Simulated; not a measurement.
Molecule: sum formula HSiOF2 (charge 0, doublet). It need not be the lowest isomer of its formula. 
Geometry from a B3LYP-D3(BJ)/def2-TZVP optimisation:
SMILES: O[Si](F)F
```xyz
5

Si    -0.0649    -0.2381     0.2811
F     -0.6680     1.1889     0.6441
F     -0.8130    -0.7534    -1.0355
O      1.5216     0.0165    -0.0125
H      2.0649    -0.7184    -0.3126
```
Charge 0, spin multiplicity 2.


Quantity: enthalpy of formation at 298 K (from the atomisation energy, B3LYP-D3(BJ)/def2-TZVP harmonic zero-point and thermal terms from the program, and the atoms' enthalpies of formation in the G2/97 table, which holds older values for B and Si; no spin-orbit terms, and no core term in the frozen-core levels), in kJ/mol. Cores are frozen in the correlated levels unless marked. Open shells are spin-unrestricted. No spin-orbit coupling. Non-relativistic. FCI takes restricted orbitals. The coupled-cluster limit lacks core correlation, which all-electron functionals hold. Basis-set limits of correlation are two-point, X^-3; Hartree-Fock from the larger set. [CCSD(T)-MP2]/basis is that difference in the basis named.

```csv
level,program,enthalpy of formation at 298 K (kJ/mol)
HF/cc-pV(T+d)Z,unnamed code,-344.0
PBE-D3(BJ)/def2-TZVPD,unnamed code + dftd3,-960.9
```

**Question.** What does RI-MP2/CBS(cc-pV(T+d)Z,cc-pV(Q+d)Z)+[CCSD(T)-MP2]/cc-pV(T+d)Z give?

**Answer.** -941.7 kJ/mol
